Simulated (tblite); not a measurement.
Propargylamine, C3H5N.
Numbering: `[CH:1]#[C:2][CH2:3][NH2:4]` (hydrogens: H5 on C1; H6, H7 on C3; H8, H9 on N4)

Computed with GFN2-xTB (tblite), gas phase: Langevin dynamics at 300 K from the optimised GFN2-xTB geometry, time step 0.5 fs, friction 0.01 fs⁻¹, 2000 steps.

Start geometry:
```
atom  x, y, z in Å
C1      1.972   -0.295   -0.305
C2      0.837   -0.408    0.061
C3     -0.571   -0.417    0.438
N4     -1.319    0.742   -0.035
H5      2.976   -0.238   -0.604
H6     -0.651   -0.449    1.530
H7     -1.046   -1.317    0.031
H8     -1.275    0.795   -1.048
H9     -0.910    1.595    0.333
```

The statistics below take the 31 frames saved every 25 fs from 250 to 1000 fs; their kinetic temperature (all 3N coordinates) averages 332 K.

Problem. Give the mean, spread and extremes of the bond lengths.

Solution. 
```tsv
bond	start (Å)	mean (Å)	standard deviation (Å)	shortest (Å)	longest (Å)
C1≡C2	1.197	1.200	0.019	1.152	1.234
C2–C3	1.457	1.461	0.032	1.409	1.530
C3–N4	1.458	1.463	0.029	1.408	1.528
C1–H5	1.049	1.057	0.031	0.999	1.113
C3–H6	1.096	1.102	0.037	1.029	1.179
C3–H7	1.096	1.103	0.024	1.055	1.149
N4–H8	1.015	1.020	0.033	0.964	1.079
N4–H9	1.015	1.014	0.020	0.973	1.046
```

Problem. Give the same statistics for bond angles, one of each kind.

Solution. 
```
   angle  start (°)  mean (°)  standard deviation (°)  smallest (°)  largest (°)
C2–C1–H5      177.4     171.2                     4.6         160.3        178.8
C1–C2–C3      174.2     169.8                     4.8         160.0        178.5
C2–C3–N4      114.0     113.2                     3.1         106.2        119.0
C2–C3–H6      109.2     108.8                     5.0          98.3        119.0
N4–C3–H6      108.0     108.1                     3.8         101.4        117.3
H6–C3–H7      108.3     109.1                     5.0          99.5        118.9
C3–N4–H8      110.1     110.5                     4.2         102.9        120.3
H8–N4–H9      107.5     108.2                     4.5          98.0        117.8
```

Problem. How far does each atom move about its mean position (frames aligned on the start, all atoms weighted alike), and what rms force does it feel?

Solution. 
```
atom  rms displacement (Å)  rms force (eV/Å)
  C1                  0.10              2.50
  C2                  0.09              2.27
  C3                  0.06              1.94
  N4                  0.09              1.82
  H5                  0.15              1.18
  H6                  0.12              1.18
  H7                  0.13              0.95
  H8                  0.23              1.37
  H9                  0.29              0.89
```

The displacements run from 0.06 to 0.29 Å, the largest at H9.

Problem. How widely does the potential energy scatter, against a harmonic estimate?

Solution. Mean 0.27 eV above the start, standard deviation 0.066 eV, range 0.09 to 0.38 eV. For 21 classical harmonic modes at 300 K the canonical values are 21kT/2 = 0.27 eV and kT·√(21/2) = 0.084 eV.

The run is classical and short, so these are rough statistics of one trajectory.

What follows is the cost of the whole dynamics run. Time: 14 s wall; peak memory 0.18 GiB. Hardware: one thread of an Intel Xeon at 2.50 GHz, shared host.
